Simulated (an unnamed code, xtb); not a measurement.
## C2H3Cl2: where a starting geometry ends

The starting geometry of this gas-phase doublet has its atoms placed at random.

```yaml
atoms:
  - { symbol: C, position_ang: [-1.4695, 1.0359, -1.2322] }
  - { symbol: C, position_ang: [0.7995, -0.2608, -0.1058] }
  - { symbol: Cl, position_ang: [0.2783, 1.3301, -0.7008] }
  - { symbol: Cl, position_ang: [-0.8419, 1.3098, 1.0303] }
  - { symbol: H, position_ang: [1.2182, -0.9213, 0.5496] }
  - { symbol: H, position_ang: [0.1804, 0.5624, 0.5014] }
  - { symbol: H, position_ang: [0.1608, 1.7251, 1.5444] }
```

Q: Guess where an optimisation with r2SCAN-D4/def2-SVP ends from this start.

A: It loosens into C2H3Cl + Cl, which stay close as a complex. Distances that change by over a tenth: Cl4–H7 (1.20 → 1.75 Å). Contacts that open: Cl3–Cl4 (2.06 → 3.55 Å), Cl3–H6 (1.43 → 2.46 Å), Cl4–H6 (1.37 → 2.75 Å). Contacts that close: C1–C2 (2.85 → 1.46 Å), C1–H7 (3.29 → 1.19 Å).

The energy falls by 15.88 eV over 37 steps:

| step | E − E(last) (eV) |
| --- | --- |
| 1 | 15.883 |
| 5 | 4.160 |
| 9 | 1.495 |
| 13 | 0.526 |
| 17 | 0.447 |
| 21 | 0.425 |
| 25 | 0.212 |
| 29 | 0.035 |
| 33 | 0.003 |
| 37 | 0.000 |

Final geometry (Å):

```xyz
7

C    -0.5710    1.0566   -0.4732
C     0.2805   -0.0652   -0.1062
Cl    1.3635    1.3500   -0.6308
Cl   -0.7144    1.8845    2.1949
H     0.4333   -0.8870   -0.8187
H     0.4425   -0.2799    0.9615
H    -0.9086    1.7223    0.4594
```

From the same start GFN2-xTB ends elsewhere, in pieces: C2H2Cl + ClH.

From so rough a start the end depends on the optimiser's path, so another program may land elsewhere. The end wasn't checked by frequencies. Open shells are spin-unrestricted. Run with the unnamed code, 2.6 min on 2 threads of Intel(R) Xeon(R) Platinum 8375C CPU @ 2.90GHz (Ice Lake) (shared host).
